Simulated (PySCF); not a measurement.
**4-cyanobenzaldehyde radical anion: computed EPR parameters against published values**

Measured values to reproduce: a(1H H13) -5.56 G [1]; a(14N N1) 1.4 G [1]. Sources and the comparison follow the method.

Compound: 4-cyanobenzaldehyde radical anion, C₈H₅NO (charge -1 and doublet state).
Cartesian coordinates in Å at the PBE0-D3(BJ)/def2-SVP level; atoms count from 1:
```xyz
15
C8H5NO angstrom
N      4.1541    0.0138    0.6563
C      2.9967    0.0115    0.4755
C      1.6044    0.0064    0.2569
C      0.8768    1.2251    0.0764
C     -0.4767    1.2184   -0.1412
C     -1.2223   -0.0030   -0.1979
C     -2.6328    0.0057   -0.4307
O     -3.3486    1.0013   -0.6062
C     -0.4897   -1.2146   -0.0138
C      0.8657   -1.2180    0.2040
H      1.4234    2.1719    0.1150
H     -1.0337    2.1487   -0.2795
H     -3.0921   -1.0241   -0.4477
H     -1.0345   -2.1650   -0.0507
H      1.4005   -2.1621    0.3398
```

The hyperfine couplings belong to this conformer and change with its torsions.

As a line formula: 4-cyanobenzaldehyde radical anion (`N#Cc1ccc(C=O)cc1`) [SMILES of the parent framework; charge -1 and doublet state].

Computed with UKS B3LYP, IGLO-III on C N O, pcH-1 on H, non-relativistic, mean-field spin-orbit, GIAO (PySCF). Whether the extra electron is bound in the gas phase wasn't checked; a finite basis holds it in any case. The geometry's basis has no diffuse functions, a weakness for an anion. The SCF solution wasn't tested for stability.

```json
{"nucleus": "1H H13", "computed a_iso (MHz)": "-13.7", "published": "-5.56 G", "in MHz": "-15.6", "difference of magnitudes (MHz)": "-1.9", "source": "[1]"}
{"nucleus": "14N N1", "computed a_iso (MHz)": "4.1", "published": "1.4 G", "in MHz": "3.9", "difference of magnitudes (MHz)": "+0.2", "source": "[1]"}
```

Values published in field units are turned into MHz with the computed g_iso.

Sources: [1] measured, solution or matrix (EPR); Pople, Beveridge, Approximate Molecular Orbital Theory, McGraw-Hill 1970 (compilation of measured values).

In relative terms the largest miss is 1H H13, by 12 %. The measured numbers hold vibrational averaging and, outside the gas phase, effects of the matrix or solvent; the computed ones belong to one rigid, isolated geometry and carry the errors of functional and basis. An EPR spectrum gives magnitudes, so published signs often rest on theory.

The Mulliken spin populations are largest on C3 (+0.26), O8 (+0.20), C6 (+0.16) and N1 (+0.16). Four atoms exceed +0.15.

The unrestricted determinant has ⟨S²⟩ = 0.7596 (exact 0.7500), so spin contamination is small.

Timing: the PySCF run behind this (15 atoms in its input) took 94 s (wall time) on one thread (processor not recorded).
